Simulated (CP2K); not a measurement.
# SCS-MP2/6-311G(d,p) (lebedev grid 110, ngrids 4, radial grid 75) run of CH3FOS (SMILES OC(F)S), part 2 of 2

CP2K 2026.2. Earlier steps stand in the parts before.

**3. The distorted shape**

calc.inp

```
&FORCE_EVAL
  METHOD QS
  &DFT
    BASIS_SET_FILE_NAME ./6_311gss.basis
    POTENTIAL_FILE_NAME POTENTIAL
    CHARGE 0
    MULTIPLICITY 1
    &QS
      METHOD GAPW
      EPS_DEFAULT 1.0E-10
    &END QS
    &MGRID
      CUTOFF 250
      REL_CUTOFF 40
      NGRIDS 4
    &END MGRID
    &POISSON
      PERIODIC NONE
      POISSON_SOLVER MULTIPOLE
    &END POISSON
    &SCF
      SCF_GUESS ATOMIC
      EPS_SCF 1.0E-07
      MAX_SCF 80
      ADDED_MOS 3
      &DIAGONALIZATION
        ALGORITHM STANDARD
      &END DIAGONALIZATION
      &MIXING
        METHOD DIRECT_P_MIXING
        ALPHA 0.4
      &END MIXING
    &END SCF
    &XC
      &XC_FUNCTIONAL NONE
      &END XC_FUNCTIONAL
      &HF
        FRACTION 1
        &SCREENING
          EPS_SCHWARZ 1.0E-09
          SCREEN_ON_INITIAL_P F
        &END SCREENING
        &INTERACTION_POTENTIAL
          POTENTIAL_TYPE COULOMB
        &END INTERACTION_POTENTIAL
        &MEMORY
          MAX_MEMORY 1050
        &END MEMORY
      &END HF
      &WF_CORRELATION
        &MP2
          METHOD DIRECT_CANONICAL
        &END MP2
        SCALE_S 1.2
        SCALE_T 0.333333
        MEMORY 900
      &END WF_CORRELATION
    &END XC
    &PRINT
      &MOMENTS
        PERIODIC F
        REFERENCE COM
        MAX_MOMENT 1
      &END MOMENTS
      &MO ON
        ENERGIES T
        OCCUPATION_NUMBERS T
        NDIGITS 6
        &EACH
          QS_SCF 0
        &END EACH
        ADD_LAST NUMERIC
      &END MO
      &HIRSHFELD OFF
      &END HIRSHFELD
    &END PRINT
  &END DFT
  &SUBSYS
    &CELL
      ABC [angstrom] 9.4 9.5 9.5
      PERIODIC NONE
    &END CELL
    &COORD
      O      4.907800     5.673634     4.978708
      C      5.011720     4.331494     5.025048
      F      5.903830     3.884174     4.083268
      S      3.580510     3.523276     4.789782
      H      4.630860     5.976724     4.101778
      H      5.379540     4.035184     6.012058
      H      3.496170     3.801576     3.487942
    &END COORD
    &KIND O
      BASIS_SET 6-311Gss
      POTENTIAL ALL
      LEBEDEV_GRID 110
      RADIAL_GRID 75
    &END KIND
    &KIND C
      BASIS_SET 6-311Gss
      POTENTIAL ALL
      LEBEDEV_GRID 110
      RADIAL_GRID 75
    &END KIND
    &KIND F
      BASIS_SET 6-311Gss
      POTENTIAL ALL
      LEBEDEV_GRID 110
      RADIAL_GRID 75
    &END KIND
    &KIND S
      BASIS_SET 6-311Gss
      POTENTIAL ALL
      LEBEDEV_GRID 110
      RADIAL_GRID 75
    &END KIND
    &KIND H
      BASIS_SET 6-311Gss
      POTENTIAL ALL
      LEBEDEV_GRID 110
      RADIAL_GRID 75
    &END KIND
  &END SUBSYS
&END FORCE_EVAL

&GLOBAL
  PROJECT_NAME calc
  RUN_TYPE ENERGY
  PRINT_LEVEL MEDIUM
&END GLOBAL
```

Started as:

```console
OMP_NUM_THREADS=1 cp2k.psmp -i calc.inp -o calc.out
```

Output:

```text
CP2K| version string:                                       CP2K version 2026.2
 CP2K| Input file name                                                  calc.inp

 GLOBAL| Basis set file name                                    ./6_311gss.basis
 GLOBAL| Potential file name                                           POTENTIAL
 GLOBAL| Coordinate file name                                      __STD_INPUT__
 GLOBAL| Method name                                                        CP2K
 GLOBAL| Project name                                                       calc
 GLOBAL| Run type                                                         ENERGY
 GLOBAL| FFT library                                                       FFTW3
 GLOBAL| Diagonalization library                                       ScaLAPACK
 GLOBAL| Global print level                                               MEDIUM
 GLOBAL| Total number of message passing processes                             1
 GLOBAL| Number of threads for this process                                    1
 GLOBAL| CPU model name                                                  UNKNOWN

 CELL| Volume [angstrom^3]:                                           848.350000
 CELL| Vector a [angstrom]:       9.400     0.000     0.000   |a| =     9.400000
 CELL| Vector b [angstrom]:       0.000     9.500     0.000   |b| =     9.500000
 CELL| Vector c [angstrom]:       0.000     0.000     9.500   |c| =     9.500000
 CELL| Angle (b,c), alpha [degree]:                                    90.000000
 CELL| Angle (a,c), beta  [degree]:                                    90.000000
 CELL| Angle (a,b), gamma [degree]:                                    90.000000
 CELL| Numerically orthorhombic:                                             YES
 CELL| Periodicity                                                          NONE

 GENERATE|  Preliminary Number of Bonds generated:                             0
 GENERATE|  Achieved consistency in connectivity generation.

 PW_GRID| Information for grid number                                          1
 PW_GRID| Cutoff [a.u.]                                                     35.3
 PW_GRID| spherical cutoff:                                                   NO
 PW_GRID|   Bounds   1              0      49                Points:          50
 PW_GRID|   Bounds   2              0      49                Points:          50
 PW_GRID|   Bounds   3              0      49                Points:          50
 PW_GRID| Volume element (a.u.^3)  0.4580E-01     Volume (a.u.^3)      5724.9496
 PW_GRID| Grid span                                                    HALFSPACE

 DFT| Spin restricted Kohn-Sham (RKS) calculation                            RKS
 DFT| Multiplicity                                                             1
 DFT| Number of spin states                                                    1
 DFT| Charge                                                                   0
 DFT| Self-interaction correction (SIC)                                       NO
 DFT| Cutoffs: density                                              1.000000E-10
 DFT|          gradient                                             1.000000E-10
 DFT|          tau                                                  1.000000E-10
 DFT|          cutoff_smoothing_range                               0.000000E+00
 DFT| XC density smoothing                                                  NONE
 DFT| XC derivatives                                                          PW

 FUNCTIONAL| NO EXCHANGE-CORRELATION FUNCTIONAL USED.

 QS| Method:                                                                GAPW
 QS| Density plane wave grid type                        NON-SPHERICAL FULLSPACE
 QS| Number of grid levels:                                                    4
 QS| Density cutoff [a.u.]:                                                125.0
 QS| Multi grid cutoff [a.u.]: 1) grid level                               125.0
 QS|                           2) grid level                                41.7
 QS|                           3) grid level                                13.9
 QS|                           4) grid level                                 4.6
 QS| Grid level progression factor:                                          3.0
 QS| Relative density cutoff [a.u.]:                                        20.0
 QS| Interaction thresholds: eps_pgf_orb:                                1.0E-05
 QS|                         eps_filter_matrix:                          0.0E+00
 QS|                         eps_core_charge:                            1.0E-12
 QS|                         eps_rho_gspace:                             1.0E-10
 QS|                         eps_rho_rspace:                             1.0E-10
 QS|                         eps_gvg_rspace:                             1.0E-05
 QS|                         eps_ppl:                                    1.0E-02
 QS|                         eps_ppnl:                                   1.0E-07
 QS| GAPW|      One center basis from orbital basis primitives
 QS| GAPW|                   eps_fit:                                    1.0E-04
 QS| GAPW|                   eps_iso:                                    1.0E-12
 QS| GAPW|                   eps_svd:                                    1.0E-08
 QS| GAPW|                   eps_cpc:                                    1.0E-10
 QS| GAPW|   atom-r-grid: quadrature:                                     GC_LOG
 QS| GAPW|      atom-s-grid:  max l :                                          4
 QS| GAPW|      max_l_rho0 :                                                   2

 ATOMIC KIND INFORMATION
[... 257 lines left out ...]
  Step     Update method      Time    Convergence         Total energy    Change
[... 1 line left out ...]
  Decoupling Energy:                                               0.0001253202
[... 1 line left out ...]
 POWELL| Error in trust region
 POWELL| Error in trust region
[... 2 lines left out ...]
  Decoupling Energy:                                               0.0001752219
[... 1 line left out ...]
  Decoupling Energy:                                               0.0002290608
[... 1 line left out ...]
  Decoupling Energy:                                               0.0002570447
[... 1 line left out ...]
  Decoupling Energy:                                               0.0002670248
[... 1 line left out ...]
  Decoupling Energy:                                               0.0002679989
[... 1 line left out ...]
  Decoupling Energy:                                               0.0002440625
[... 1 line left out ...]
  Decoupling Energy:                                               0.0002442650
[... 1 line left out ...]
  Decoupling Energy:                                               0.0002444484
[... 1 line left out ...]
  Decoupling Energy:                                               0.0002441713
[... 1 line left out ...]
  Decoupling Energy:                                               0.0002442858
[... 1 line left out ...]
  Decoupling Energy:                                               0.0002442799
[... 1 line left out ...]
  Decoupling Energy:                                               0.0002442988
[... 1 line left out ...]
  Decoupling Energy:                                               0.0002442979
[... 1 line left out ...]
  Decoupling Energy:                                               0.0002442991
[... 1 line left out ...]
  Decoupling Energy:                                               0.0002442994
    16 DIIS/Diag.  0.58E-06    0.3     0.00000050      -611.4840428302 -4.21E-12
  Decoupling Energy:                                               0.0002442992
    17 DIIS/Diag.  0.17E-06    0.3     0.00000020      -611.4840428302 -7.96E-13
  Decoupling Energy:                                               0.0002442993
    18 DIIS/Diag.  0.74E-07    0.3     0.00000004      -611.4840428302  0.00E+00

  *** SCF run converged in    18 steps ***

  Electronic density on regular grids:        -27.2864323927       14.7135676073
  Core density on regular grids:               42.0000000000        0.0000000000
  Hard and soft densities (Lebedev):          -58.8552755061      -44.1417096859
  Total Rho_soft + Rho1_hard - Rho1_soft      -41.9999982129
  Total charge density (r-space):               0.0000017871
  Total Rho_soft + Rho0_soft (g-space):         0.0000016911

  Overlap energy of the core charge distribution:               0.00000154200326
  Self energy of the core charge distribution:               -382.76117053716615
  Core Hamiltonian energy:                                   -245.09229832236551
  Hartree energy:                                              96.34036040980025
  Exchange-correlation energy:                                  0.00000000000000
  Hartree-Fock Exchange energy:                               -49.75101801011839

  GAPW| Exc from hard and soft atomic rho1:                     0.00000000000000
  GAPW| local Eh = 1 center integrals:                        -30.21991791231022

  Total energy:                                              -611.48404283015668

 MO| EIGENVALUES AND OCCUPATION NUMBERS
 MO|
 MO|  Index      Eigenvalue [a.u.]        Eigenvalue [eV]             Occupation
 MO|      1             -91.963654           -2502.458286               2.000000
 MO|      2             -26.291071            -715.416426               2.000000
 MO|      3             -20.587952            -560.226674               2.000000
[... 20 lines of this table left out ...]
 MO|     24               0.172722               4.699999               0.000000
 MO| Sum:                                                              42.000000
 MO| E(Fermi):           -0.386595 a.u.        -10.519796 eV
 MO| Band gap:            0.511734 a.u.         13.924992 eV

 !-----------------------------------------------------------------------------!
                     Mulliken Population Analysis

 #  Atom  Element  Kind  Atomic population                           Net charge
       1     O        1          8.417319                             -0.417319
       2     C        2          5.674642                              0.325358
       3     F        3          9.344908                             -0.344908
       4     S        4         15.976040                              0.023960
       5     H        5          0.736690                              0.263310
       6     H        5          0.885594                              0.114406
       7     H        5          0.964807                              0.035193
 # Total charge                             42.000000                  0.000000

 !-----------------------------------------------------------------------------!

 ELECTRIC/MAGNETIC MOMENTS
  Reference Point [Bohr]              8.73082696      7.90647433      8.85922351
  Charges
    Electronic=    -42.00000000    Core=    42.00000000    Total=     0.00000000
  Dipoles are based on the traditional operator.
  Dipole moment [Debye]
    X= -0.8263462E+00 Y=  0.6214010E+00 Z= -0.8610515E+00  Total=      1.3455099

 MP2 section
 -----------

  Used number of processes per group:                                          1
  Maximum allowed memory usage per MPI process:                       900.00 MiB
  Available memory per MPI process for MP2:                           471.00 MiB

  Canonical Direct Methods:
  Maximum used batch size:                                                    21
  Number of integral recomputations:                                           1

  Total MP2 Time=                                                       8.066773
  MP2 Coulomb Energy =                                         -0.64245472258898
  MP2 Exchange Energy =                                         0.42355956161846
  MP2 Energy SO component (singlet) =                          -0.64245472258898
  MP2 Energy SS component (triplet) =                          -0.21889516097053
  Scaling factor SO                 =                           1.20000000000000
  Scaling factor SS                 =                           0.33333300000000
  Second order perturbation energy  =                          -0.84391064779857

 ENERGY| Total FORCE_EVAL ( QS ) energy [hartree]           -612.327953477955248

 MEMORY| Estimated peak process memory [MiB]                                 471

 -------------------------------------------------------------------------------
 ----                             MULTIGRID INFO                            ----
 -------------------------------------------------------------------------------
 count for grid        1:         114186          cutoff [a.u.]          125.00
 count for grid        2:           6237          cutoff [a.u.]           41.67
 count for grid        3:           2999          cutoff [a.u.]           13.89
 count for grid        4:            533          cutoff [a.u.]            4.63
 total gridlevel count  :         123955

 -------------------------------------------------------------------------------
 -                                                                             -
 -                                T I M I N G                                  -
 -                                                                             -
 -------------------------------------------------------------------------------
 SUBROUTINE                       CALLS  ASD         SELF TIME        TOTAL TIME
                                MAXIMUM       AVERAGE  MAXIMUM  AVERAGE  MAXIMUM
 CP2K                                 1  1.0    0.011    0.011   21.423   21.423
 qs_energies                          1  2.0    0.000    0.000   21.173   21.173
 scf_env_do_scf                       1  3.0    0.000    0.000   13.007   13.007
 scf_env_do_scf_inner_loop           18  4.0    0.001    0.001   13.007   13.007
 qs_ks_update_qs_env                 18  5.0    0.000    0.000   11.998   11.998
 rebuild_ks_matrix                   18  6.0    0.000    0.000   11.997   11.997
 qs_ks_build_kohn_sham_matrix        18  7.0    0.002    0.002   11.997   11.997
 hfx_ks_matrix                       18  8.0    0.000    0.000    9.930    9.930
 integrate_four_center               18  9.0    0.003    0.003    9.928    9.928
 mp2_main                             1  3.0    0.000    0.000    8.069    8.069
 mp2_direct_energy                    1  4.0    0.000    0.000    8.067    8.067
 mp2_canonical_direct_single_ba       1  5.0    7.644    7.644    8.067    8.067
 integrate_four_center_main          18 10.0    0.002    0.002    6.995    6.995
 integrate_four_center_bin           18 11.0    6.993    6.993    6.993    6.993
 fft_wrap_pw1pw2                    203  9.3    0.002    0.002    1.842    1.842
 -------------------------------------------------------------------------------

 -------------------------------------------------------------------------------
```

It took 22 s on 1 thread of Arm Neoverse V2, shared host; peak memory 0.46 GiB.

**4. Outcome**

This closing draws on all 2 parts.

At SCS-MP2/6-311G** (lebedev grid 110, ngrids 4, radial grid 75):

| quantity | value |
| --- | --- |
| first shape: total energy | -612.34245 Eh |
| first shape: dipole moment (of the density that the program reports) | 1.34 D |
| first shape: HOMO energy (Hartree–Fock orbitals) | -10.47 eV |
| first shape: LUMO energy (Hartree–Fock orbitals) | 3.37 eV |
| first shape: HOMO–LUMO gap (Hartree–Fock orbitals) | 13.84 eV |
| first shape: correlation energy | -844.7 mEh |
| distorted shape: total energy | -612.32795 Eh |
| distorted shape: dipole moment (of the density that the program reports) | 1.35 D |
| distorted shape: HOMO energy (Hartree–Fock orbitals) | -10.52 eV |
| distorted shape: LUMO energy (Hartree–Fock orbitals) | 3.41 eV |
| distorted shape: HOMO–LUMO gap (Hartree–Fock orbitals) | 13.93 eV |
| distorted shape: correlation energy | -843.9 mEh |
| energy change with the C2–S4 bond shortened from 1.845 to 1.660 Å | 0.395 eV |

**Reading.** With the C2–S4 bond shortened from 1.845 to 1.660 Å the energy rises by 0.39 eV (38.1 kJ/mol). The first shape isn't relaxed at this level, so the change isn't measured from a minimum.
